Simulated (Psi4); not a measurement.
Someone meant to run Psi4 1.11 with CCSD/STO-3G on C3H6Cl (SMILES [CH2-]CCCl), charge -1, singlet, at the geometry of the source list (a gas-phase anion, which may not be bound at this level).

Here is a job for Psi4.
```
memory 2 GB

molecule {
-1 1
C     0.04979000   -0.68414400    0.00000000
C     1.52274800   -0.28696800    0.00000000
C    -0.84283900    0.54112100    0.00000000
H    -0.17910800   -1.29391700    0.87920100
H    -0.17910800   -1.29391700   -0.87920100
Cl   -2.57564900    0.09794300    0.00000000
H     1.77204300    0.30590400   -0.88473000
H     1.77204300    0.30590400    0.88473000
H    -0.66995800    1.15403600    0.88646000
H    -0.66995800    1.15403600   -0.88646000
}

set {
  basis sto-3g
}

energy('ccssd')
print_variables()
```

Output, abridged:

```
Traceback (most recent call last):
  File "psi4", line 375, in <module>
  File "<string>", line 30, in <module>
  File "site-packages/psi4/driver/driver.py", line 461, in energy
  File "site-packages/psi4/driver/task_planner.py", line 255, in task_planner
  File "site-packages/psi4/driver/driver_util.py", line 222, in negotiate_derivative_type
  File "site-packages/psi4/driver/driver_util.py", line 358, in highest_analytic_derivative_available

psi4.driver.p4util.exceptions.MissingMethodError: Method=ccssd is not available for any derivative level. Did you mean? ccd ccsd cisd qcisd lccsd

Printing out the relevant lines from the Psithon --> Python processed input file:
    H    -0.66995800    1.15403600    0.88646000
    H    -0.66995800    1.15403600   -0.88646000
    """)
    core.IO.set_default_namespace("")
    core.set_global_option("BASIS", "sto-3g")
--> energy('ccssd')
    print_variables()

!----------------------------------------------------------------------------------!
!                                                                                  !
!  Method=ccssd is not available for any derivative level. Did you mean? ccd ccsd  !
!     cisd qcisd lccsd                                                             !
!                                                                                  !
!----------------------------------------------------------------------------------!
```

Diagnose this run.

The method is misspelt. The program stops before any SCF cycle: `psi4.driver.p4util.exceptions.MissingMethodError: Method=ccssd is not available for any derivative level. Did you mean? ccd ccsd cisd qcisd lccsd`. Mend: ccsd.
```diff
-energy('ccssd')
+energy('ccsd')
 print_variables()
```
The mended run converges to -570.22798 Eh.
